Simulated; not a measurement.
# Energy of Ru in a hypothetical diamond structure (space group No. 227) less that of hcp Ru, by level of theory

No measured value is used here.

| level (code) | value (meV/atom) |
|---|---|
| PBE | (withheld) |
| PBEsol | 1371 |
| PBE-D3(BJ) | 1127 |
| r²SCAN | 1163 |

Q: Complete the blanks.

A: 
- PBE, value (meV/atom): 1183

Each level is taken at its own relaxed cell. The program's density-functional and Hartree–Fock values are scalar-relativistic unless marked +SOC, with PAW data made under PBE.
